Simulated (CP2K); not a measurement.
# AlNH6 (Al(NH3)H3) at MNDOD

Aim: the energy difference between two shapes of AlNH6 (Al(NH3)H3) at MNDOD, from 2 runs. 

The calculation is run with CP2K 2026.2.

5 further runs of the same task are left out: 1 that didn't finish, 4 set aside as unsound or not needed.

## 1. Starting point

AlNH6 has 8 atoms, charge 0, and is taken as a singlet. SMILES: `[H][Al]([H])([H])<-[NH3]`. The shape comes from GFN2-xTB, which is rough for such elements, and wasn't checked as a minimum.

Bond lengths: Al1–N2 2.053 Å, N2–H3 1.017 Å, N2–H4 1.018 Å, N2–H5 1.018 Å, Al1–H6 1.570 Å, Al1–H7 1.570 Å, Al1–H8 1.571 Å. Some angles: Al1–N2–H3 110.9°, Al1–N2–H4 110.3°, Al1–N2–H5 110.8°, N2–Al1–H6 97.7°, N2–Al1–H7 97.7°, N2–Al1–H8 97.9°, H3–N2–H4 108.2°, H3–N2–H5 108.3°, H4–N2–H5 108.2°, H6–Al1–H7 118.1°.

## 2. Energy and forces at MNDOD

The input, molecule.xyz:

```xyz
8

Al    -0.003210     0.003300    -1.081610
N      0.001320    -0.005080     0.971240
H     -0.947740     0.031660     1.336200
H      0.509990     0.801710     1.326690
H      0.448970    -0.846490     1.328250
H      1.552450    -0.025230    -1.294610
H     -0.753790     1.367490    -1.284780
H     -0.807980    -1.327350    -1.301380
```

The input, run.inp:

```
&GLOBAL
    PROJECT run
    RUN_TYPE ENERGY_FORCE
    PRINT_LEVEL MEDIUM
&END GLOBAL

&FORCE_EVAL
    METHOD QUICKSTEP
    &DFT
        &QS
            METHOD MNDOD
            EPS_DEFAULT 1.0E-10
            &SE
                &COULOMB
                    CUTOFF [angstrom] 50
                    RC_RANGE [angstrom] 0
                &END COULOMB
                &EXCHANGE
                    CUTOFF [angstrom] 50
                    RC_RANGE [angstrom] 0
                &END EXCHANGE
            &END SE
        &END QS
        &POISSON
            PERIODIC NONE
            POISSON_SOLVER ANALYTIC
        &END POISSON
        &SCF
            SCF_GUESS ATOMIC
            EPS_SCF 1.0E-07
            MAX_SCF 150
            ADDED_MOS 8
            &DIAGONALIZATION
                ALGORITHM STANDARD
            &END DIAGONALIZATION
            &MIXING
                METHOD DIRECT_P_MIXING
                ALPHA 0.4
            &END MIXING
        &END SCF
        &PRINT
            &MOMENTS
                PERIODIC F
                REFERENCE COM
                MAX_MOMENT 1
            &END MOMENTS
            &MO ON
                ENERGIES T
                OCCUPATION_NUMBERS T
                NDIGITS 6
                &EACH
                    QS_SCF 0
                &END EACH
                ADD_LAST NUMERIC
            &END MO
            &HIRSHFELD OFF
            &END HIRSHFELD
        &END PRINT
    &END DFT
    &SUBSYS
        &CELL
            ABC 12.5 12.7 12.6
            PERIODIC NONE
        &END CELL
        &TOPOLOGY
            COORD_FILE_NAME molecule.xyz
            COORD_FILE_FORMAT XYZ
            &CENTER_COORDINATES
            &END CENTER_COORDINATES
        &END TOPOLOGY
    &END SUBSYS
    &PRINT
        &FORCES ON
        &END FORCES
    &END PRINT
&END FORCE_EVAL
```

Command:

```bash
OMP_NUM_THREADS=1 cp2k.psmp -i run.inp > run.out 2>&1
```

The program printed:

```text
CP2K| version string:                                       CP2K version 2026.2
[...]
 GLOBAL| Method name                                                        CP2K
[...]
 GLOBAL| Run type                                                   ENERGY_FORCE
[...]
                             - Atoms:                                          8
[...]
                             - Spherical basis functions:                     19
[...]
 Number of electrons:                                                         14
[...]
     1 P_Mix/Diag. 0.40E+00    0.0     0.78573445        -8.5982245833 -8.60E+00
[...]
    16 DIIS/Diag.  0.33E-07    0.0     0.00000008       -12.5533428366 -1.56E-13
  *** SCF run converged in    16 steps ***
  Core-core repulsion energy [eV]:                            519.37346134751567
  Core Hamiltonian energy [eV]:                              -513.58038556330393
  Two-electron integral energy [eV]:                         -694.77381278849066
  Electronic energy [eV]:                                    -860.96729195754926
  Total energy [eV]:                                         -341.59383061003365
  Atomic reference energy [eV]:                               341.36690556413237
  Heat of formation [kcal/mol]:                                -5.23301628987276
[...]
 SE_DIPOLE| Moment [Debye]         -0.01560747       0.02247990      -6.01201854
 SE_DIPOLE| Derivative [a.u.]       0.00000000       0.00000000       0.00000000
 ENERGY| Total FORCE_EVAL ( QS ) energy [hartree]            -12.553342836613201
 FORCES| Atomic forces [hartree/bohr]
 FORCES|   Atom     x               y               z               |f|
 FORCES|      1 -1.46521813E-04  1.01514670E-05 -3.09931841E-02   3.09935321E-02
 FORCES|      2  2.92747330E-04  1.53962485E-04  1.38639288E-02   1.38678739E-02
 FORCES|      3  5.75690892E-04 -2.23951627E-04  4.92621053E-03   4.96478847E-03
 FORCES|      4 -2.94791894E-04 -5.89463176E-04  5.15029165E-03   5.19228978E-03
 FORCES|      5 -4.31773921E-04  6.36440365E-04  4.93023543E-03   4.98986036E-03
 FORCES|      6 -2.78046167E-02  4.79624531E-04  7.08407599E-04   2.78177748E-02
 FORCES|      7  1.33831915E-02 -2.43480131E-02  5.34707125E-04   2.77888731E-02
 FORCES|      8  1.44260747E-02  2.38812490E-02  8.79402948E-04   2.79141369E-02
 FORCES| Sum    -1.73472348E-16 -9.02056208E-17  1.38777878E-16
 FORCES| Total atomic force                                       2.39768657E-16
[...]
```

Wall time 0.44 s (1 thread of Arm Neoverse N1, shared host); peak memory 0.13 GiB.

## 3. The distorted shape

The input, molecule.xyz:

```xyz
8

Al     0.084538    -0.060293    -1.140721
N      0.097096     0.009183     0.916171
H     -0.867792     0.006314     1.371829
H      0.544056     0.818982     1.367673
H      0.470935    -0.693031     1.398227
H      1.527528    -0.069567    -1.418686
H     -0.641048     1.360153    -1.376987
H     -0.777777    -1.182152    -1.396525
```

The input, gas.inp:

```
&global
 project gas
 run_type ENERGY_FORCE
 print_level MEDIUM
&end global

&force_eval
 method QUICKSTEP
 &dft
  charge 0
  multiplicity 1
  &qs
   method MNDOD
   eps_default 1.0E-10
   &se
    &coulomb
     cutoff [angstrom] 50
     rc_range [angstrom] 0
    &end coulomb
    &exchange
     cutoff [angstrom] 50
     rc_range [angstrom] 0
    &end exchange
   &end se
  &end qs
  &poisson
   periodic NONE
   poisson_solver ANALYTIC
  &end poisson
  &scf
   scf_guess ATOMIC
   eps_scf 1.0E-07
   max_scf 150
   added_mos 8
   &diagonalization
    algorithm STANDARD
   &end diagonalization
   &mixing
    method DIRECT_P_MIXING
    alpha 0.4
   &end mixing
  &end scf
  &print
   &moments
    periodic F
    reference COM
    max_moment 1
   &end moments
   &mo ON
    energies T
    occupation_numbers T
    ndigits 6
    &each
     qs_scf 0
    &end each
    add_last NUMERIC
   &end mo
   &hirshfeld OFF
   &end hirshfeld
  &end print
 &end dft
 &subsys
  &cell
   abc [angstrom] 12.4 12.5 12.8
   periodic NONE
  &end cell
  &topology
   coord_file_name molecule.xyz
   coord_file_format XYZ
   &center_coordinates
   &end center_coordinates
  &end topology
 &end subsys
 &print
  &forces ON
  &end forces
 &end print
&end force_eval
```

Command:

```bash
OMP_NUM_THREADS=1 cp2k.psmp -i gas.inp > gas.out 2>&1
```

The program printed:

```text
CP2K| version string:                                       CP2K version 2026.2
[...]
 GLOBAL| Method name                                                        CP2K
[...]
 GLOBAL| Run type                                                   ENERGY_FORCE
[...]
                             - Atoms:                                          8
[...]
                             - Spherical basis functions:                     19
[...]
 Number of electrons:                                                         14
[...]
     1 P_Mix/Diag. 0.40E+00    0.0     0.80509603        -8.5307082281 -8.53E+00
[...]
    16 DIIS/Diag.  0.16E-07    0.0     0.00000004       -12.5451245305 -1.78E-14
  *** SCF run converged in    16 steps ***
  Core-core repulsion energy [eV]:                            522.64445365454708
  Core Hamiltonian energy [eV]:                              -512.32239490556094
  Two-electron integral energy [eV]:                         -703.38451575430668
  Electronic energy [eV]:                                    -864.01465278271428
  Total energy [eV]:                                         -341.37019912816714
  Atomic reference energy [eV]:                               341.36690556413237
  Heat of formation [kcal/mol]:                                -0.07595139697913
[...]
 SE_DIPOLE| Moment [Debye]         -0.23790921       0.48914903      -6.41430015
 SE_DIPOLE| Derivative [a.u.]       0.00000000       0.00000000       0.00000000
 ENERGY| Total FORCE_EVAL ( QS ) energy [hartree]            -12.545124530515839
 FORCES| Atomic forces [hartree/bohr]
 FORCES|   Atom     x               y               z               |f|
 FORCES|      1 -1.11307180E-02  3.70951851E-02 -2.99317619E-02   4.89474822E-02
 FORCES|      2 -6.28345927E-02  6.36130878E-02  3.35226958E-02   9.54912672E-02
 FORCES|      3  1.73376057E-02  7.29272254E-03 -2.51802545E-02   3.14296292E-02
 FORCES|      4 -8.97390348E-04  5.60374966E-03 -1.43778729E-02   1.54573785E-02
 FORCES|      5  4.64597369E-02 -7.76892250E-02  3.20562450E-02   9.60298166E-02
 FORCES|      6 -4.95134934E-03 -2.90568771E-03  8.01884564E-05   5.74154261E-03
 FORCES|      7  1.50317365E-02 -2.76883913E-02  4.42851225E-03   3.18152768E-02
 FORCES|      8  9.84971343E-04 -5.32144094E-03 -5.97752138E-04   5.44474148E-03
 FORCES| Sum     2.77555756E-17 -1.24900090E-16 -2.77555756E-17
 FORCES| Total atomic force                                       1.30922788E-16
[...]
```

It took 0.42 s on 1 thread of Arm Neoverse N1, shared host; peak memory 0.13 GiB.

## 4. Results

At MNDOD:

| quantity | value |
| --- | --- |
| first shape: total energy | -12.55334 Eh |
| first shape: dipole moment | 6.01 D |
| first shape: HOMO energy | -10.86 eV |
| first shape: LUMO energy | 1.51 eV |
| first shape: HOMO–LUMO gap | 12.36 eV |
| first shape: heat of formation at this unrelaxed shape | -5.2 kcal/mol |
| first shape: largest force on an atom | 1.594 eV/Å |
| distorted shape: total energy | -12.54512 Eh |
| distorted shape: dipole moment | 6.44 D |
| distorted shape: HOMO energy | -10.52 eV |
| distorted shape: LUMO energy | 1.53 eV |
| distorted shape: HOMO–LUMO gap | 12.05 eV |
| distorted shape: heat of formation at this unrelaxed shape | -0.1 kcal/mol |
| distorted shape: largest force on an atom | 4.938 eV/Å |
| energy change with the atoms displaced | 0.224 eV |

In words: With the atoms displaced the energy rises by 0.22 eV (5.2 kcal/mol). The first shape isn't relaxed at this level, so the change isn't measured from a minimum. The largest force (first shape) is 1.59 eV/Å: the shape isn't a stationary point for this species at this level.
